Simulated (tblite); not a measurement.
# C2H4F2O (SMILES FCOCF): GFN1-xTB

What is the vertical singlet–triplet gap of C2H4F2O at GFN1-xTB? 

The calculation is run with tblite 0.8.0.

24 further runs of the same task are left out: 24 set aside as unsound or not needed.

### Step 1. Starting point

The species is C2H4F2O (9 atoms), meant as a singlet with charge 0. SMILES: `FCOCF`. The shape is that of a PBE0-D4/def2-TZVP optimisation. This is one conformer, not always the lowest.

Bond lengths: F1–C2 1.375 Å, C2–O3 1.381 Å, O3–C4 1.381 Å, C4–F5 1.375 Å, C2–H6 1.094 Å, C2–H7 1.090 Å, C4–H8 1.094 Å, C4–H9 1.090 Å. Some angles: F1–C2–O3 110.4°, C2–O3–C4 114.8°, O3–C4–F5 110.4°, F1–C2–H6 107.3°, F1–C2–H7 108.3°, O3–C2–H6 111.9°, O3–C2–H7 107.0°, O3–C4–H8 111.9°, O3–C4–H9 107.0°, F5–C4–H8 107.3°.

### Step 2. Energy and forces at GFN1-xTB

Input file calc.py:

```python
import json
import numpy as np
from ase import Atom, Atoms
from tblite.ase import TBLite
from ase.units import kcal, mol as mol_
from ase.units import Debye

system = Atoms([
    Atom("F", (-1.734200, 0.805200, -0.245200)),
    Atom("C", (-0.460700, 0.758500, -0.762300)),
    Atom("O", (0.071100, -0.508000, -0.618700)),
    Atom("C", (0.447400, -0.834700, 0.669300)),
    Atom("F", (1.603900, -0.174500, 1.013000)),
    Atom("H", (0.132500, 1.512200, -0.235900)),
    Atom("H", (-0.517700, 0.959900, -1.832000)),
    Atom("H", (-0.316800, -0.555400, 1.400900)),
    Atom("H", (0.648400, -1.905900, 0.679800)),
])
start = system.get_positions()

system.calc = TBLite(method="GFN1-xTB", accuracy=0.1, spin_polarization=1.0, verbosity=0)
print(f"Energy: {system.get_potential_energy() / (kcal / mol_):.6f} kcal/mol")
print(f"Dipole: {np.linalg.norm(system.get_dipole_moment()) / Debye:.4f} D")
for a, q in zip(system, system.get_charges()):
    print(f"{a.symbol}{a.index + 1} {q:+.4f}")
print("Forces (eV/angstrom):")
for a, F in zip(system, system.get_forces()):
    print(f"{a.symbol:<2} {F[0]:11.6f} {F[1]:11.6f} {F[2]:11.6f}")
json.dump(dict(energy=system.get_potential_energy(), forces=system.get_forces().tolist(), dipole=system.get_dipole_moment().tolist(), charges=system.get_charges().tolist(),
               symbols=system.get_chemical_symbols(), start=start.tolist(), final=system.positions.tolist()), open("results.json", "w"))
```

Command:

```console
python calc.py
```

Output:

```text
Energy: -13415.706530 kcal/mol
Dipole: 0.1472 D
F1 -0.2935
C2 +0.4138
O3 -0.4339
C4 +0.4138
F5 -0.2935
H6 +0.0434
H7 +0.0532
H8 +0.0434
H9 +0.0532
Forces (eV/angstrom):
F     0.268314   -0.009714   -0.067184
C    -0.060079   -0.098806   -0.122636
O    -0.016052    0.096949    0.116441
C     0.089836   -0.088473   -0.104524
F    -0.250818   -0.099075   -0.065148
H     0.015322    0.175674    0.110550
H    -0.170289    0.124203   -0.170495
H    -0.054059    0.068573    0.186398
H     0.177826   -0.169331    0.116599
```

It took 0.39 s on 1 thread of Intel Xeon at 2.50GHz (Skylake/Cascade Lake), shared host.

### Step 3. The triplet

Input file run.py:

```python
import json
import numpy as np
from tblite.interface import Calculator

symbols = ["F", "C", "O", "C", "F", "H", "H", "H", "H"]
numbers = np.array([9, 6, 8, 6, 9, 1, 1, 1, 1])
positions = np.array([
    [-1.734200, 0.805200, -0.245200],
    [-0.460700, 0.758500, -0.762300],
    [0.071100, -0.508000, -0.618700],
    [0.447400, -0.834700, 0.669300],
    [1.603900, -0.174500, 1.013000],
    [0.132500, 1.512200, -0.235900],
    [-0.517700, 0.959900, -1.832000],
    [-0.316800, -0.555400, 1.400900],
    [0.648400, -1.905900, 0.679800],
]) / 0.52917721

tb = Calculator("GFN1-xTB", numbers, positions, charge=0, uhf=2)
tb.set("accuracy", 0.1)
tb.add("spin-polarization", 1.0)
sp = tb.singlepoint()

print(f"Total energy: {sp.get('energy'):.8f} Eh")
eps = np.atleast_2d(sp.get("orbital-energies")) * 27.211386
occ = np.atleast_2d(sp.get("orbital-occupations"))
filled = occ.sum(axis=0) if eps.shape[0] == 1 else occ[0]
homo = np.nonzero(filled > 0.5)[0].max()
print(f"HOMO {eps[0, homo]:.4f} eV")
if homo + 1 < eps.shape[1]:
    print(f"LUMO {eps[0, homo + 1]:.4f} eV, gap {eps[0, homo + 1] - eps[0, homo]:.4f} eV")
mu = sp.get("dipole") * 2.541746
print(f"Dipole moment: {np.linalg.norm(mu):.4f} D, components " + " ".join(f"{c:.4f}" for c in mu))
q = sp.get("charges")
g = sp.get("gradient")
print("atom     charge      dE/dx        dE/dy        dE/dz   (Eh/bohr)")
for i, s in enumerate(symbols):
    print(f"{s:<2}{i + 1:<3} {q[i]:9.4f} {g[i, 0]:12.7f} {g[i, 1]:12.7f} {g[i, 2]:12.7f}")
print(f"gradient norm {np.linalg.norm(g):.6f} Eh/bohr")
out = {k: np.asarray(sp.get(k)).tolist() for k in ("energy", "gradient", "charges", "dipole", "orbital-energies", "orbital-occupations")}
out.update(symbols=symbols, positions=(positions * 0.529177210903).tolist())
json.dump(out, open("results.json", "w"))
```

Command:

```console
python run.py
```

Output:

```text
------------------------------------------------------------
  cycle        total energy    energy error   density error
------------------------------------------------------------
      1     -20.75468981366  -2.0851374E+01   3.8815297E-01
      2     -21.03276468862  -2.7807487E-01   2.0071581E-01
      3     -21.03232712812   4.3756050E-04   1.0855184E-01
      4     -20.90874657599   1.2358055E-01   1.1014143E-01
      5     -21.03288464700  -1.2413807E-01   1.2201610E-02
      6     -21.03266262837   2.2201863E-04   1.2534723E-02
      7     -21.03366406334  -1.0014350E-03   4.2131831E-03
      8     -21.03329653355   3.6752979E-04   7.1269276E-03
      9     -21.03355262034  -2.5608679E-04   4.9556192E-03
     10     -21.03337259886   1.8002148E-04   6.9406445E-03
     11     -21.03333813544   3.4463419E-05   7.2878489E-03
     12     -21.03348042930  -1.4229386E-04   5.1801628E-03
     13     -21.03361789026  -1.3746096E-04   2.6632022E-03
     14     -21.03366944327  -5.1553011E-05   9.3553973E-04
     15     -21.03367604807  -6.6048051E-06   7.3678128E-05
     16     -21.03367570214   3.4592912E-07   2.0782675E-04
     17     -21.03367604116  -3.3901695E-07   5.1465692E-05
     18     -21.03367606024  -1.9081025E-08   1.3305192E-05
     19     -21.03367605922   1.0220553E-09   1.5401092E-05
     20     -21.03367606080  -1.5813661E-09   5.7468020E-06
     21     -21.03367606012   6.8286710E-10   1.0262376E-05
     22     -21.03367606087  -7.5489126E-10   2.9688739E-06
     23     -21.03367606094  -7.0102146E-11   4.6088742E-07
------------------------------------------------------------

 total:                                   0.024 sec
Total energy: -21.03367606 Eh
HOMO -4.4655 eV
LUMO -3.9742 eV, gap 0.4913 eV
Dipole moment: 0.2941 D, components -0.0317 0.1846 0.2267
atom     charge      dE/dx        dE/dy        dE/dz   (Eh/bohr)
F 1     -0.2128   -0.0115352    0.0036013    0.0018402
C 2      0.4753    0.0122862    0.0285760    0.0072187
O 3     -0.3644    0.0043837   -0.0264372   -0.0321245
C 4      0.4752   -0.0169007   -0.0004190    0.0269433
F 5     -0.2129    0.0105096    0.0025782    0.0056839
H 6     -0.0322   -0.0069331   -0.0092677    0.0078473
H 7     -0.0482   -0.0023077   -0.0121416    0.0003346
H 8     -0.0321    0.0067071    0.0104081   -0.0064122
H 9     -0.0481    0.0037900    0.0031018   -0.0113312
gradient norm 0.069105 Eh/bohr
```

Run time: 0.31 s. Hardware: 1 thread of Intel Xeon at 2.50GHz (Skylake/Cascade Lake), shared host.

### Step 4. Results

At GFN1-xTB:

```
                                        quantity         value
                           singlet: total energy  -21.37929 Eh
                          singlet: dipole moment        0.15 D
               singlet: largest force on an atom    0.277 eV/Å
                           triplet: total energy  -21.03368 Eh
                          triplet: dipole moment        0.29 D
  triplet: HOMO energy (as the program lists it)      -4.47 eV
  triplet: LUMO energy (as the program lists it)      -3.97 eV
               triplet: largest force on an atom    2.151 eV/Å
vertical energy of the triplet above the singlet      9.405 eV
```

At this shape the triplet lies 9.40 eV (907 kJ/mol) above the singlet. The largest force (singlet) is 0.28 eV/Å: the shape isn't a stationary point for this species at this level. Mulliken charges (singlet) run from -0.43 on O3 to +0.41 on C4.
